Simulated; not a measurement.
Nudged elastic band run: BH7NP

Input file:

```yaml
crystal:
  periodic: [false, false, false]
  atoms:
    - { symbol: B, position_ang: [0.462523, -0.934507, 0.955561] }
    - { symbol: "N", position_ang: [1.403822, 0.07933, 1.146256] }
    - { symbol: H, position_ang: [0.680366, -1.793771, 0.120481] }
    - { symbol: H, position_ang: [-0.547366, -0.934155, 1.636643] }
    - { symbol: H, position_ang: [-0.504934, 1.243863, -0.995466] }
    - { symbol: P, position_ang: [-1.601921, 1.099193, -1.918954] }
    - { symbol: H, position_ang: [2.275637, 0.142504, 0.618548] }
    - { symbol: H, position_ang: [1.292302, 0.829244, 1.830216] }
    - { symbol: H, position_ang: [-1.063026, -0.127924, -2.448456] }
    - { symbol: H, position_ang: [-2.397503, 0.396223, -0.94473] }
basis:
  gaussian: { orbitals: def2-SVP }
hamiltonian:
  xc: pbe
neb:
  order_check: false
  images: 5
  f_tol: 0.05
  max_iterations: 60
  final_atoms:
    - { symbol: B, position_ang: [-0.00798065, -0.5882374, 0.08032024] }
    - { symbol: "N", position_ang: [1.0746158, 0.50888451, 0.65431716] }
    - { symbol: H, position_ang: [0.67021526, -1.40536607, -0.53862661] }
    - { symbol: H, position_ang: [-0.55869451, -1.05685277, 1.07276075] }
    - { symbol: H, position_ang: [1.53084087, 1.01099785, -0.1243832] }
    - { symbol: P, position_ang: [-1.15665634, 0.42857655, -1.18956592] }
    - { symbol: H, position_ang: [1.80855962, 0.05558878, 1.21857853] }
    - { symbol: H, position_ang: [0.6249419, 1.22261477, 1.24747949] }
    - { symbol: H, position_ang: [-1.599474, -0.68669432, -1.97827698] }
    - { symbol: H, position_ang: [-2.38646796, 0.51048811, -0.44250447] }
  initial_path:
    images:
      - { positions_ang: [[0.462523, -0.934507, 0.955561], [1.403822, 0.07933, 1.146256], [0.680366, -1.793771, 0.120481], [-0.547366, -0.934155, 1.636643], [-0.504934, 1.243863, -0.995466], [-1.601921, 1.099193, -1.918954], [2.275637, 0.142504, 0.618548], [1.292302, 0.829244, 1.830216], [-1.063026, -0.127924, -2.448456], [-2.397503, 0.396223, -0.94473]] }
      - { positions_ang: [[0.26973406, -0.90466593, 0.82880532], [1.30061987, 0.2170875, 0.96006154], [0.57057747, -1.79659456, 0.11377241], [-0.58873032, -0.91026763, 1.62579021], [-0.24250806, 1.25095891, -0.70935146], [-1.45516331, 0.8846007, -1.57859066], [2.16329828, 0.18876774, 0.43804931], [1.29011312, 0.85128866, 1.7176033], [-0.89850846, -0.07779207, -2.32366528], [-2.40953266, 0.29661668, -1.07237569]] }
      - { positions_ang: [[0.07694512, -0.87482486, 0.70204963], [1.19741774, 0.35484499, 0.77386709], [0.46078895, -1.79941813, 0.10706383], [-0.63009464, -0.88638027, 1.61493742], [0.01991788, 1.25805482, -0.42323693], [-1.30840562, 0.6700084, -1.23822732], [2.05095955, 0.23503149, 0.25755063], [1.28792425, 0.87333332, 1.60499059], [-0.73399092, -0.02766014, -2.19887456], [-2.42156232, 0.19701037, -1.20002138]] }
      - { positions_ang: [[-0.11584382, -0.84498379, 0.57529395], [1.09421561, 0.49260249, 0.58767263], [0.35100042, -1.80224169, 0.10035524], [-0.67145895, -0.8624929, 1.60408463], [0.28234382, 1.26515073, -0.13712239], [-1.16164794, 0.4554161, -0.89786397], [1.93862083, 0.28129523, 0.07705194], [1.28573537, 0.89537799, 1.49237789], [-0.56947338, 0.02247179, -2.07408384], [-2.43359198, 0.09740405, -1.32766707]] }
      - { positions_ang: [[-0.07988943, -0.75940166, 0.41030271], [1.08768234, 0.49802983, 0.60988747], [0.45740537, -1.66994982, -0.11263871], [-0.63387081, -0.92727952, 1.42697667], [0.69850951, 1.1804331, -0.132876], [-1.15998407, 0.44646958, -0.99509795], [1.89526709, 0.20605975, 0.45756081], [1.06547088, 1.00445691, 1.41074509], [-0.91280692, -0.21391692, -2.04214822], [-2.41788397, 0.23509874, -1.03261287]] }
      - { positions_ang: [[-0.04393504, -0.67381953, 0.24531148], [1.08114907, 0.50345717, 0.63210232], [0.56381032, -1.53765794, -0.32563266], [-0.59628266, -0.99206615, 1.24986871], [1.11467519, 1.09571548, -0.1286296], [-1.15832021, 0.43752307, -1.09233193], [1.85191335, 0.13082426, 0.83806967], [0.84520639, 1.11353584, 1.32911229], [-1.25614046, -0.45030562, -2.0102126], [-2.40217596, 0.37279342, -0.73755867]] }
      - { positions_ang: [[-0.00798065, -0.5882374, 0.08032024], [1.0746158, 0.50888451, 0.65431716], [0.67021526, -1.40536607, -0.53862661], [-0.55869451, -1.05685277, 1.07276075], [1.53084087, 1.01099785, -0.1243832], [-1.15665634, 0.42857655, -1.18956592], [1.80855962, 0.05558878, 1.21857853], [0.6249419, 1.22261477, 1.24747949], [-1.599474, -0.68669432, -1.97827698], [-2.38646796, 0.51048811, -0.44250447]] }
```

Launched with:

```bash
$ dft run input.yaml --threads 2 --pin off --max-ram 3072MiB --backend cpu --events-out ev --progress --plain --runs-dir out
```

Output, in part (warnings, iteration lines, the closing report on the highest movable image, with atoms numbered from 0):

```
NEB end point (image 0): max|allowed force component| = 1.520e-2 eV/Å (the criterion of neb.relax_end_points is 1.000e-2)
NEB end point (image 6): max|allowed force component| = 1.497e-2 eV/Å (the criterion of neb.relax_end_points is 1.000e-2)
NEB iter   1: max|band force component| = 1.060e1 eV/Å  barrier→ = 3.8176 eV  barrier← = 3.8323 eV  Δτ_max = 0.2000 Å  (182 SCF iters)
NEB iter   2: max|band force component| = 2.747e0 eV/Å  barrier→ = 2.2119 eV  barrier← = 2.2267 eV  Δτ_max = 0.2000 Å  (162 SCF iters)
NEB iter   3: max|band force component| = 1.381e0 eV/Å  barrier→ = 1.9049 eV  barrier← = 1.9197 eV  Δτ_max = 0.1990 Å  (141 SCF iters)
NEB iter   4: max|band force component| = 9.023e-1 eV/Å  barrier→ = 1.7707 eV  barrier← = 1.7854 eV  Δτ_max = 0.2000 Å  (137 SCF iters)
NEB iter   5: max|band force component| = 7.584e-1 eV/Å  barrier→ = 1.5106 eV  barrier← = 1.5253 eV  Δτ_max = 0.1962 Å  (142 SCF iters)
NEB iter   6: max|band force component| = 1.061e0 eV/Å  barrier→ = 1.4331 eV  barrier← = 1.4478 eV  Δτ_max = 0.1005 Å  (139 SCF iters)
NEB iter   7: max|band force component| = 1.223e0 eV/Å  barrier→ = 1.3051 eV  barrier← = 1.3199 eV  CI = image 2  Δτ_max = 0.1796 Å  (138 SCF iters)
NEB iter   8: max|band force component| = 6.493e-1 eV/Å  barrier→ = 1.5943 eV  barrier← = 1.6090 eV  CI = image 2  Δτ_max = 0.1974 Å  (140 SCF iters)
NEB iter   9: max|band force component| = 2.738e-1 eV/Å  barrier→ = 1.5518 eV  barrier← = 1.5665 eV  CI = image 2  Δτ_max = 0.1972 Å  (133 SCF iters)
NEB iter  10: max|band force component| = 2.581e-1 eV/Å  barrier→ = 1.5457 eV  barrier← = 1.5605 eV  CI = image 2  Δτ_max = 0.0487 Å  (138 SCF iters)
NEB iter  11: max|band force component| = 1.229e-1 eV/Å  barrier→ = 1.5442 eV  barrier← = 1.5589 eV  CI = image 2  Δτ_max = 0.0415 Å  (141 SCF iters)
NEB iter  12: max|band force component| = 4.870e-2 eV/Å  barrier→ = 1.5436 eV  barrier← = 1.5584 eV  CI = image 2  Δτ_max = 0.0000 Å  (279 SCF iters)
Total energy: -11555.60106323 eV, -424.6605064059 hartree
Atom 0 at     0.047325    -0.611989     0.412459 Å, force     0.001273     0.006723     0.002782 eV/Å
Atom 1 at     1.134271     0.427794     0.757914 Å, force     0.002424     0.019361     0.010298 eV/Å
Atom 2 at     0.418037    -1.576362    -0.225866 Å, force     0.005561     0.003804    -0.002375 eV/Å
Atom 3 at    -0.836899    -0.718766     1.238984 Å, force     0.003578    -0.000629    -0.002383 eV/Å
Atom 4 at     0.234026     0.823277    -0.208755 Å, force     0.017033    -0.018598     0.012039 eV/Å
Atom 5 at    -1.078860     0.698871    -1.301503 Å, force     0.013724     0.024959    -0.006408 eV/Å
Atom 6 at     2.095532     0.274425     0.443774 Å, force    -0.012070    -0.011827    -0.012984 eV/Å
Atom 7 at     1.090076     0.914388     1.656505 Å, force    -0.010937    -0.002909    -0.005293 eV/Å
Atom 8 at    -0.859594    -0.440181    -2.138279 Å, force     0.001307    -0.012963    -0.005853 eV/Å
Atom 9 at    -2.244014     0.208542    -0.635135 Å, force    -0.021893    -0.007921     0.010178 eV/Å
Dipole moment:     0.445860     0.151876     0.277591 e Å
```

It converged. Neighbouring images differ by up to 1.4 eV, so the band resolves the path poorly. A vibrational analysis at the climbing image gives one clearly imaginary mode, 1244i cm⁻¹: a first-order saddle point. The orbitals stay closed-shell, which can raise the energy where a bond breaks towards radicals; this wasn't checked here.

Final band (atoms are numbered from 1 in the order of the input):

```csv
image,path coordinate (Å),energy (kJ/mol),H5–P6 (Å),B1–P6 (Å),N2–H5 (Å)
0,0.00,0.0,1.44,4.08,3.10
1,1.07,9.3,1.45,3.34,2.44
2,2.15,148.9,1.71,2.43,1.38
3,2.82,35.7,2.12,2.05,1.05
4,3.49,4.7,2.65,1.99,1.04
5,4.16,1.0,2.80,1.99,1.03
6,4.84,-1.4,2.95,1.99,1.03
```

Run time: 42 s on 2 threads of AMD EPYC 9R14 (Zen 4), with other jobs on the host, peak memory 0.13 GiB.
